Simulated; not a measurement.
The input, for the program:

```yaml
crystal:
  periodic: [false, false, false]
  atoms:
    - {symbol: Al, position_ang: [0.000000, 0.032676, 0.636525]}
    - {symbol: N, position_ang: [0.000000, -0.106661, -1.095305]}
    - {symbol: H, position_ang: [0.000000, 0.607486, -1.818390]}
basis:
  gaussian: {orbitals: def2-SVPD}
magnetization: {spin_polarized: false, initial_magnetization: 2}
correlation: {method: ccsd, electrons: outside_noble_gas}
output: {forces: true}
```

```sh
$ dft run in.yaml --threads 1 --pin off --events-out ev --progress --plain --max-ram 2393MiB
```

**Question.** One thing in this input was set wrong on purpose, beside settings that are merely unusual. What is the gravest fault, and what does the program do?

**Answer.** Multiplicity of wrong parity. How the run ends: refused.
```
Error: a molecule whose nuclei and cores have a total charge of 21 cannot have a net charge of 0 together with 2 unpaired electrons
```

Run time: the CCSD/def2-SVPD run behind this (3 atoms in its input) lasted 0.03 s of wall time on one thread of Arm Neoverse N1. The host was shared with other jobs. The program was a development build.
